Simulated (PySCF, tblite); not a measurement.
# C₂H₄K+, a complex of two parts: NMR shifts, interaction energy, infrared bands, spin-spin couplings and core binding energies, part 2 of 2

tblite 0.8.0 and PySCF 2.14.0. Atoms count from 0, parts from 1.

### Step 6. Interaction energy: PBE0-D3(BJ)/def2-TZVPD

Job settings and geometry (Å):

```
{"job": {"kind": "inter", "xc": "PBE0", "basis": "def2-TZVPD", "disp": "d3bj"}, "charge": 1, "multiplicity": 1, "parts": [{"atoms": "0-5", "charge": 0, "multiplicity": 1}, {"atoms": "6-6", "charge": 1, "multiplicity": 1}]}
C      0.666134    -0.081234     0.148400
C     -0.647050     0.059855    -0.061043
H      1.368057    -0.190559    -0.683367
H      1.093579    -0.016964     1.153376
H     -1.339836     0.243446     0.765254
H     -1.065964     0.071836    -1.071521
K     -0.332303    -3.119859     0.279891
```

Method: PBE0-D3(BJ)/def2-TZVPD interaction energy, counterpoise and uncorrected, gas phase.

Standard output:

```text
part 1, own basis, geometry of the cluster
coarse grid: 4656 points
cycle   1  E = -78.4971960256  dE = -2.170e-02  |g| = 2.664e-01  |ddm| = 1.579e+00
cycle   2  E = -78.4957368617  dE =  1.459e-03  |g| = 2.799e-01  |ddm| = 4.671e-01
cycle   3  E = -78.5165995112  dE = -2.086e-02  |g| = 5.092e-03  |ddm| = 2.215e-01
cycle   4  E = -78.5166073588  dE = -7.848e-06  |g| = 7.720e-04  |ddm| = 8.678e-03
final grid: 43904 points
cycle   5  E = -78.5117535499  dE = -1.778e-05  |g| = 4.896e-03  |ddm| = 7.232e-02
cycle   6  E = -78.5117530808  dE =  4.691e-07  |g| = 5.031e-03  |ddm| = 7.667e-03
cycle   7  E = -78.5117596570  dE = -6.576e-06  |g| = 1.327e-04  |ddm| = 3.882e-03
cycle   8  E = -78.5117596598  dE = -2.830e-09  |g| = 7.565e-05  |ddm| = 2.393e-04
cycle   9  E = -78.5117596609  dE = -1.114e-09  |g| = 3.779e-05  |ddm| = 6.909e-05
cycle  10  E = -78.5117596613  dE = -3.692e-10  |g| = 2.361e-06  |ddm| = 2.828e-05
converged SCF energy = -78.5117596613

part 2, own basis, geometry of the cluster
coarse grid: 2416 points
cycle   1  E = -599.5806607559  dE =  1.188e-01  |g| = 3.980e-02  |ddm| = 8.335e-01
cycle   2  E = -599.5810616315  dE = -4.009e-04  |g| = 2.005e-02  |ddm| = 7.060e-02
cycle   3  E = -599.5811440401  dE = -8.241e-05  |g| = 4.073e-04  |ddm| = 2.444e-02
cycle   4  E = -599.5811441041  dE = -6.403e-08  |g| = 2.621e-05  |ddm| = 8.412e-04
final grid: 12680 points
cycle   5  E = -599.5783454023  dE = -9.246e-07  |g| = 1.119e-03  |ddm| = 4.467e-03
cycle   6  E = -599.5783456008  dE = -1.985e-07  |g| = 5.411e-04  |ddm| = 1.988e-03
cycle   7  E = -599.5783456613  dE = -6.049e-08  |g| = 5.238e-07  |ddm| = 6.514e-04
cycle   8  E = -599.5783456613  dE = -2.274e-13  |g| = 6.630e-08  |ddm| = 9.812e-07
converged SCF energy = -599.5783456613

part 1, own basis, relaxed alone
coarse grid: 4656 points
cycle   1  E = -78.4971733409  dE = -1.076e-02  |g| = 2.712e-01  |ddm| = 1.581e+00
cycle   2  E = -78.4955836213  dE =  1.590e-03  |g| = 2.852e-01  |ddm| = 4.664e-01
cycle   3  E = -78.5172014970  dE = -2.162e-02  |g| = 5.050e-03  |ddm| = 2.227e-01
cycle   4  E = -78.5172093193  dE = -7.822e-06  |g| = 5.778e-04  |ddm| = 7.866e-03
final grid: 43904 points
cycle   5  E = -78.5122885370  dE = -1.789e-05  |g| = 4.667e-03  |ddm| = 7.685e-02
cycle   6  E = -78.5122881106  dE =  4.265e-07  |g| = 4.795e-03  |ddm| = 7.175e-03
cycle   7  E = -78.5122940679  dE = -5.957e-06  |g| = 1.096e-04  |ddm| = 3.684e-03
cycle   8  E = -78.5122940707  dE = -2.786e-09  |g| = 2.090e-05  |ddm| = 2.186e-04
cycle   9  E = -78.5122940708  dE = -9.072e-11  |g| = 6.767e-06  |ddm| = 3.922e-05
converged SCF energy = -78.5122940708

part 2, own basis, relaxed alone: E = -599.5783456613 (as before)

cluster
final grid: 56584 points
cycle   1  E = -678.1039988662  dE = -7.752e-03  |g| = 7.162e-02  |ddm| = 8.503e-01
cycle   2  E = -678.1048828655  dE = -8.840e-04  |g| = 4.668e-02  |ddm| = 1.201e-01
cycle   3  E = -678.1054613955  dE = -5.785e-04  |g| = 4.375e-03  |ddm| = 4.384e-02
cycle   4  E = -678.1054653221  dE = -3.927e-06  |g| = 1.983e-03  |ddm| = 5.985e-03
cycle   5  E = -678.1054661552  dE = -8.331e-07  |g| = 9.410e-04  |ddm| = 3.103e-03
cycle   6  E = -678.1054663759  dE = -2.207e-07  |g| = 1.748e-04  |ddm| = 1.077e-03
cycle   7  E = -678.1054663838  dE = -7.951e-09  |g| = 1.601e-05  |ddm| = 1.689e-04
cycle   8  E = -678.1054663839  dE = -7.060e-11  |g| = 1.348e-06  |ddm| = 4.553e-05
converged SCF energy = -678.1054663839

part 1 in the basis of the cluster
final grid: 56584 points
cycle   1  E = -78.5118170164  dE = -5.664e-05  |g| = 6.043e-04  |ddm| = 2.431e-01
cycle   2  E = -78.5118173574  dE = -3.411e-07  |g| = 2.585e-04  |ddm| = 1.246e-02
cycle   3  E = -78.5118173713  dE = -1.389e-08  |g| = 1.633e-04  |ddm| = 8.822e-04
cycle   4  E = -78.5118173785  dE = -7.154e-09  |g| = 3.525e-06  |ddm| = 2.074e-04
cycle   5  E = -78.5118173785  dE =  1.918e-12  |g| = 5.315e-06  |ddm| = 1.340e-05
converged SCF energy = -78.5118173785

part 2 in the basis of the cluster
final grid: 56584 points
cycle   1  E = -599.5785420230  dE = -1.964e-04  |g| = 6.503e-04  |ddm| = 5.178e-01
cycle   2  E = -599.5785420562  dE = -3.320e-08  |g| = 1.758e-04  |ddm| = 4.398e-03
cycle   3  E = -599.5785420619  dE = -5.676e-09  |g| = 4.627e-05  |ddm| = 5.465e-04
cycle   4  E = -599.5785420623  dE = -4.430e-10  |g| = 4.510e-06  |ddm| = 8.075e-05
converged SCF energy = -599.5785420623

Interaction energy (kcal/mol)
  counterpoise      -10.357
  uncorrected       -10.516
  dispersion part    -0.878
  deformation         0.336
  binding           -10.022

Decomposition of the uncorrected value (kcal/mol)
  electrostatic      -8.176
  Pauli               4.322
  orbital            -5.785
  dispersion         -0.878

Charge of each part in the cluster: 0.022 0.978
```

It took 7.9 s on 1 thread of Arm Neoverse V2, shared host; peak memory 0.56 GiB.

In short: -10.36 kcal/mol with counterpoise, basis-set superposition error 0.16.

### Step 7. Infrared spectrum: PBE0-D3(BJ)/def2-SVPD

Job settings and geometry (Å):

```
{"job": {"kind": "irdft", "xc": "PBE0", "basis": "def2-SVPD", "disp": "d3bj", "grid": 2}, "charge": 1, "multiplicity": 1, "parts": [{"atoms": "0-5", "charge": 0, "multiplicity": 1}, {"atoms": "6-6", "charge": 1, "multiplicity": 1}]}
C      0.666134    -0.081234     0.148400
C     -0.647050     0.059855    -0.061043
H      1.368057    -0.190559    -0.683367
H      1.093579    -0.016964     1.153376
H     -1.339836     0.243446     0.765254
H     -1.065964     0.071836    -1.071521
K     -0.332303    -3.119859     0.279891
```

With the program's defaults for keys left out, this is: PBE0-D3(BJ)/def2-SVPD harmonic vibrations by differences of gradients, gas phase.

Standard output:

```text
coarse grid: 7064 points
cycle   1  E = -677.9319282169  dE =  1.244e-01  |g| = 2.088e-01  |ddm| = 2.944e+00
cycle   2  E = -677.9333509871  dE = -1.423e-03  |g| = 2.035e-01  |ddm| = 5.021e-01
cycle   3  E = -677.9449629450  dE = -1.161e-02  |g| = 9.692e-03  |ddm| = 2.309e-01
cycle   4  E = -677.9449900784  dE = -2.713e-05  |g| = 2.699e-03  |ddm| = 1.744e-02
cycle   5  E = -677.9449920582  dE = -1.980e-06  |g| = 3.233e-04  |ddm| = 3.477e-03
final grid: 56584 points
cycle   6  E = -677.9495331958  dE = -8.263e-06  |g| = 4.275e-03  |ddm| = 3.161e-02
cycle   7  E = -677.9495329395  dE =  2.563e-07  |g| = 4.437e-03  |ddm| = 9.406e-03
cycle   8  E = -677.9495384040  dE = -5.464e-06  |g| = 2.006e-04  |ddm| = 4.730e-03
cycle   9  E = -677.9495384106  dE = -6.592e-09  |g| = 1.257e-04  |ddm| = 3.301e-04
cycle  10  E = -677.9495384148  dE = -4.228e-09  |g| = 9.744e-06  |ddm| = 1.416e-04
cycle  11  E = -677.9495384148  dE = -2.581e-11  |g| = 1.522e-06  |ddm| = 2.564e-05
converged SCF energy = -677.9495384148

mode    cm-1     km/mol
  1      80.0      0.07
  2     117.5     13.05
  3     188.8      0.29
  4     818.1      0.35
  5     999.3      8.30
  6    1009.1    104.81
  7    1069.4      0.00
  8    1212.8      0.00
  9    1358.6      2.24
 10    1436.7     16.68
 11    1685.9      4.85
 12    3132.8      0.49
 13    3146.2      1.06
 14    3227.9      0.00
 15    3251.6      0.32
```

It took 2.3 min on 1 thread of Arm Neoverse V2, shared host; peak memory 0.49 GiB.

The strongest bands and the atoms that carry them:

| cm⁻¹ | km/mol | atoms |
| --- | --- | --- |
| 118 | 13.1 | K6 42 %, C0 26 %, C1 23 % |
| 999 | 8.3 | C0 19 %, H2 18 %, H3 18 %, C1 16 % |
| 1009 | 104.8 | H4 24 %, H5 23 %, H2 19 %, H3 19 % |
| 1359 | 2.2 | H3 21 %, H2 21 %, H4 21 %, H5 21 % |
| 1437 | 16.7 | H5 23 %, H4 23 %, H3 22 %, H2 22 % |
| 1686 | 4.8 | C1 39 %, C0 39 % |

Strongest bands of the parts alone (cm⁻¹, km/mol): part 1: 970 (94), 1438 (12), 3261 (12).

On forming the cluster at 298.15 K and 1 atm (harmonic, kcal/mol): zero-point energy +0.53, all enthalpy terms beyond the electronic energy +0.33, −TΔS +5.44.

### Step 8. J couplings: B3LYP/pcSseg-1+pcJ-1

Job settings and geometry (Å):

```
{"job": {"kind": "j", "xc": "B3LYP", "basis": "pcJ-1"}, "charge": 1, "multiplicity": 1, "parts": [{"atoms": "0-5", "charge": 0, "multiplicity": 1}, {"atoms": "6-6", "charge": 1, "multiplicity": 1}]}
C      0.666134    -0.081234     0.148400
C     -0.647050     0.059855    -0.061043
H      1.368057    -0.190559    -0.683367
H      1.093579    -0.016964     1.153376
H     -1.339836     0.243446     0.765254
H     -1.065964     0.071836    -1.071521
K     -0.332303    -3.119859     0.279891
```

With the program's defaults for keys left out, this is: B3LYP/pcJ-1 K:pcSseg-1 indirect spin-spin coupling, non-relativistic, gas phase.

Standard output:

```text
coarse grid: 7064 points
cycle   1  E = -678.2823307282  dE =  1.161e-01  |g| = 2.695e-01  |ddm| = 1.967e+00
cycle   2  E = -678.2782281518  dE =  4.103e-03  |g| = 2.963e-01  |ddm| = 4.251e-01
cycle   3  E = -678.3016040212  dE = -2.338e-02  |g| = 1.440e-02  |ddm| = 2.324e-01
cycle   4  E = -678.3016462276  dE = -4.221e-05  |g| = 4.693e-03  |ddm| = 1.237e-02
cycle   5  E = -678.3016494413  dE = -3.214e-06  |g| = 2.499e-04  |ddm| = 3.085e-03
final grid: 56584 points
cycle   6  E = -678.3089830237  dE = -3.688e-05  |g| = 3.714e-03  |ddm| = 8.968e-03
cycle   7  E = -678.3089819920  dE =  1.032e-06  |g| = 4.182e-03  |ddm| = 5.472e-03
cycle   8  E = -678.3089865707  dE = -4.579e-06  |g| = 2.359e-04  |ddm| = 2.993e-03
cycle   9  E = -678.3089865618  dE =  8.868e-09  |g| = 2.888e-04  |ddm| = 3.193e-04
cycle  10  E = -678.3089865833  dE = -2.143e-08  |g| = 1.800e-05  |ddm| = 1.921e-04
cycle  11  E = -678.3089865833  dE = -6.196e-11  |g| = 2.268e-06  |ddm| = 1.351e-05
converged SCF energy = -678.3089865833

Indirect spin-spin couplings (Hz)
  i      j    bonds     total        FC       PSO       DSO        SD
  0 C    1 C    1     71.472    78.125   -10.294     0.089     3.552
  0 C    2 H    1    168.367   167.232     0.233     0.493     0.410
  0 C    3 H    1    168.430   167.296     0.233     0.492     0.409
  0 C    4 H    2     -1.254     0.559    -1.217    -0.610     0.015
  0 C    5 H    2     -1.237     0.575    -1.216    -0.611     0.015
  1 C    2 H    2     -1.257     0.558    -1.220    -0.610     0.015
  1 C    3 H    2     -1.259     0.556    -1.220    -0.610     0.015
  1 C    4 H    1    168.570   167.447     0.221     0.490     0.412
  1 C    5 H    1    168.574   167.451     0.221     0.490     0.412
  2 H    3 H    2      3.644     3.219     3.712    -3.497     0.211
  2 H    4 H    3     21.573    21.826     2.798    -3.303     0.251
  2 H    5 H    3     12.709    13.164     0.408    -0.841    -0.022
  3 H    4 H    3     12.724    13.179     0.406    -0.839    -0.022
  3 H    5 H    3     21.589    21.842     2.797    -3.302     0.251
  4 H    5 H    2      3.535     3.111     3.713    -3.502     0.213

== part 1 alone, relaxed ==
coarse grid: 4656 points
cycle   1  E = -78.5581436128  dE = -2.484e-02  |g| = 2.929e-01  |ddm| = 1.737e+00
cycle   2  E = -78.5536553625  dE =  4.488e-03  |g| = 3.236e-01  |ddm| = 4.539e-01
cycle   3  E = -78.5813296799  dE = -2.767e-02  |g| = 4.383e-03  |ddm| = 2.337e-01
cycle   4  E = -78.5813333521  dE = -3.672e-06  |g| = 5.345e-04  |ddm| = 3.297e-03
final grid: 43904 points
cycle   5  E = -78.5986278479  dE = -3.673e-05  |g| = 3.621e-03  |ddm| = 7.338e-03
cycle   6  E = -78.5986271904  dE =  6.575e-07  |g| = 3.950e-03  |ddm| = 5.184e-03
cycle   7  E = -78.5986312432  dE = -4.053e-06  |g| = 7.567e-05  |ddm| = 2.738e-03
cycle   8  E = -78.5986312438  dE = -5.485e-10  |g| = 1.378e-05  |ddm| = 4.060e-05
converged SCF energy = -78.5986312438

Indirect spin-spin couplings (Hz)
  i      j    bonds     total        FC       PSO       DSO        SD
  0 C    1 C    1     79.429    85.376   -10.193     0.068     4.178
  0 C    2 H    1    166.759   165.465     0.488     0.435     0.372
  0 C    3 H    1    166.770   165.475     0.488     0.435     0.372
  0 C    4 H    2     -1.652     0.230    -1.193    -0.680    -0.010
  0 C    5 H    2     -1.650     0.232    -1.193    -0.680    -0.010
  1 C    2 H    2     -1.651     0.231    -1.193    -0.680    -0.010
  1 C    3 H    2     -1.649     0.233    -1.193    -0.680    -0.010
  1 C    4 H    1    166.762   165.467     0.488     0.435     0.372
  1 C    5 H    1    166.773   165.478     0.488     0.435     0.372
  2 H    3 H    2      2.815     2.414     3.899    -3.707     0.209
  2 H    4 H    3     20.505    20.807     2.885    -3.477     0.290
  2 H    5 H    3     12.661    13.240     0.504    -1.043    -0.040
  3 H    4 H    3     12.661    13.240     0.504    -1.043    -0.040
  3 H    5 H    3     20.505    20.808     2.885    -3.477     0.290
  4 H    5 H    2      2.817     2.417     3.899    -3.707     0.209
```

Wall time 10 s (1 thread of Arm Neoverse V2, shared host); peak memory 0.58 GiB.

A choice of the couplings up to four bonds, sorted by the number of bonds, with means over like pairs; isotopes 13C, 1H:

| pair | bonds | J (Hz) | Fermi contact (Hz) | dihedral (°) |
| --- | --- | --- | --- | --- |
| C0–H2 | 1 | 168.5 | 167.4 | – |
| C0–C1 | 1 | 71.5 | 78.1 | – |
| H2–H3 | 2 | 3.6 | 3.2 | – |
| C0–H4 | 2 | -1.3 | 0.6 | – |
| H2–H4 | 3 | 21.6 | 21.8 | -175 |
| H2–H5 | 3 | 12.7 | 13.2 | 0 |

Where two rows join the same classes of atoms, they are different kinds of pair (such as cis and trans), each a mean over its own pairs alone.

The response was solved for the nuclei of C, H alone, so couplings that need other nuclei can be missing.

Against the parts alone, each relaxed by itself:

| pair | alone (Hz) | in the cluster | change (Hz) |
| --- | --- | --- | --- |
| C0–C1 | 79.4 | 71.5 | -8.0 |
| C1–H4 | 166.8 | 168.6 | +1.8 |
| C1–H5 | 166.8 | 168.6 | +1.8 |
| C0–H3 | 166.8 | 168.4 | +1.7 |
| C0–H2 | 166.8 | 168.4 | +1.6 |
| H3–H5 | 20.5 | 21.6 | +1.1 |

### Step 9. X-ray photoelectron lines: SCAN, X2C

Job settings and geometry (Å):

```
{"job": {"kind": "xps", "holes": 3}, "charge": 1, "multiplicity": 1, "parts": [{"atoms": "0-5", "charge": 0, "multiplicity": 1}, {"atoms": "6-6", "charge": 1, "multiplicity": 1}]}
C      0.666134    -0.081234     0.148400
C     -0.647050     0.059855    -0.061043
H      1.368057    -0.190559    -0.683367
H      1.093579    -0.016964     1.153376
H     -1.339836     0.243446     0.765254
H     -1.065964     0.071836    -1.071521
K     -0.332303    -3.119859     0.279891
```

Level: delta-SCF UKS SCAN, pcX-2 on the ionised atom, pcseg-1 elsewhere, spin-free X2C.

Standard output:

```text
ground state, core basis on atom 0 (C), 103 functions
  cycle   1  E = -680.37532687  |g| = 3.18e-01
  cycle   2  E = -680.36103698  |g| = 3.87e-01
  cycle   3  E = -680.40312948  |g| = 1.24e-02
  cycle   4  E = -680.40316453  |g| = 5.36e-03
  cycle   5  E = -680.40316404  |g| = 4.42e-03
  cycle   6  E = -680.40316989  |g| = 9.57e-04
  cycle   7  E = -680.40317015  |g| = 8.62e-05
  E(ground) = -680.36695427 Eh
hole in C 1s of atom 0
  cycle   1  E = -668.99671835  |g| = 1.50e+00
  cycle   2  E = -668.40294343  |g| = 1.76e+00
  cycle   3  E = -669.45793931  |g| = 4.69e-01
  cycle   4  E = -669.52441237  |g| = 2.51e-01
  cycle   5  E = -669.55915568  |g| = 3.49e-02
  cycle   6  E = -669.55973783  |g| = 7.00e-03
  cycle   7  E = -669.55980660  |g| = 3.38e-03
  cycle   8  E = -669.55983561  |g| = 2.21e-03
  cycle   9  E = -669.55984919  |g| = 1.08e-03
  cycle  10  E = -669.55985133  |g| = 4.86e-04
  E(ion) = -669.52276062 Eh   <S^2> = 0.7959   hole on atom = 1.000   binding energy = 295.086 eV

== part 1 alone, relaxed ==
ground state, core basis on atom 0 (C), 79 functions
  cycle   1  E = -78.54070688  |g| = 3.47e-01
  cycle   2  E = -78.52569924  |g| = 4.18e-01
  cycle   3  E = -78.57391012  |g| = 8.57e-03
  cycle   4  E = -78.57391854  |g| = 4.84e-03
  cycle   5  E = -78.57391790  |g| = 4.95e-03
  cycle   6  E = -78.57392514  |g| = 5.89e-04
  cycle   7  E = -78.57392519  |g| = 2.47e-05
  E(ground) = -78.57593903 Eh
hole in C 1s of atom 0
  cycle   1  E = -67.32889825  |g| = 1.50e+00
  cycle   2  E = -66.74327184  |g| = 1.75e+00
  cycle   3  E = -67.79059537  |g| = 4.64e-01
  cycle   4  E = -67.85486169  |g| = 2.48e-01
  cycle   5  E = -67.88885140  |g| = 3.45e-02
  cycle   6  E = -67.88944085  |g| = 7.61e-03
  cycle   7  E = -67.88953410  |g| = 3.84e-03
  cycle   8  E = -67.88957782  |g| = 2.43e-03
  cycle   9  E = -67.88959682  |g| = 8.31e-04
  cycle  10  E = -67.88959928  |g| = 3.54e-04
  E(ion) = -67.89090156 Eh   <S^2> = 0.8006   hole on atom = 1.000   binding energy = 290.755 eV
```

Run time: 3.9 s. Hardware: 1 thread of Arm Neoverse V2, shared host; peak memory 0.38 GiB.

Binding energies by hole, beside the orbital energy of the ground state; the difference holds orbital relaxation and, for a density functional, its self-interaction error:

| hole | stands for | ΔSCF (eV) | −ε (eV) | ⟨S²⟩ |
| --- | --- | --- | --- | --- |
| C1s on C0 | C0, C1 | 295.09 | 278.0 | 0.796 |

Each hole run stands for the others of its class of like atoms.

Against the parts alone, each relaxed by itself:

| hole | alone (eV) | in the cluster | change (eV) |
| --- | --- | --- | --- |
| C1s on C0 | 290.75 | 295.09 | +4.33 |

### Step 10. Side by side

Energies in kcal/mol, with wall time:

| run | counterpoise | BSSE | electrostatic | Pauli | orbital | dispersion | time |
| --- | --- | --- | --- | --- | --- | --- | --- |
| wB97M-D3(BJ)/def2-TZVPD | -9.61 | 0.16 | -8.20 | 4.68 | -5.65 | -0.60 | 18 s |
| PBE0-D3(BJ)/def2-TZVPD | -10.36 | 0.16 | -8.18 | 4.32 | -5.79 | -0.88 | 7.9 s |

### Step 11. Outcome

The summary covers parts 1 to 2.

| quantity | value |
| --- | --- |
| binding energy (GFN2-xTB) | -18.99 kcal/mol (rough: tight binding is poor for bare ions) |
| point group | C2v |
| rotational constants (main isotopes) | 24.74, 3.07, 2.84 GHz |
| shieldings of C, H, K (PBE0/pcSseg-2, a mean where the table joins atoms) | C0 42.5, H2 24.9, K6 1284.3 ppm |
| largest proton shift on binding | H5, +0.64 ppm |
| interaction energy, counterpoise (wB97M-D3(BJ)/def2-TZVPD) | -9.61 kcal/mol |
| superposition error | 0.16 kcal/mol |
| binding energy (with deformation) | -9.26 kcal/mol |
| strongest single infrared mode (PBE0-D3(BJ)/def2-SVPD) | 1009 cm⁻¹ |
| largest coupling of the table (B3LYP/pcSseg-1+pcJ-1) | ¹J(C,H) C0–H2, 168.5 Hz (mean over like pairs) |
| C1s binding energies, SCAN/pcX-2 | C0 295.09 eV |
| range of the interaction energy over the runs of this table | -10.36 to -9.61 kcal/mol |

In the structure that the search hands on, at its xTB geometry, the leading contact, judged by the atoms' radii, is C0···K6 (inside the van der Waals sum, 3.17 Å). A later relaxation moves these distances. The start of the PBE0/def2-SVPD relaxation was shaken at random by about 0.01 Å, so part of the energy gained, and of the first lengths quoted, undoes that. The optimisation took 5 steps and gained 0.074 eV; among the close pairs (by a distance rule), C0–K6 changed most, from 3.150 to 3.201 Å. At PBE0/pcSseg-2: The largest span, 260 ppm, is at C0, C1, where the paramagnetic term is -210 ppm. On binding (GIAO PBE0/pcSseg-2 NMR shielding, non-relativistic, gas phase), H5 moves most among the protons, 0.64 ppm downfield. The attractive terms split as electrostatic 57 %, orbital 39 %, dispersion 4 %, against 4.68 kcal/mol of Pauli repulsion. No mode is imaginary at PBE0-D3(BJ)/def2-SVPD; the softest lies at 80 cm⁻¹. In the run at B3LYP/pcSseg-1+pcJ-1, the largest coupling of the table is C0–H2 (mean over like pairs), 168.5 Hz, of which the Fermi-contact term gives 167.4 Hz. Binding moves the C1s level of C0 by +4.33 eV. The interaction energy runs from -10.36 (PBE0-D3(BJ)/def2-TZVPD) to -9.61 kcal/mol (wB97M-D3(BJ)/def2-TZVPD).
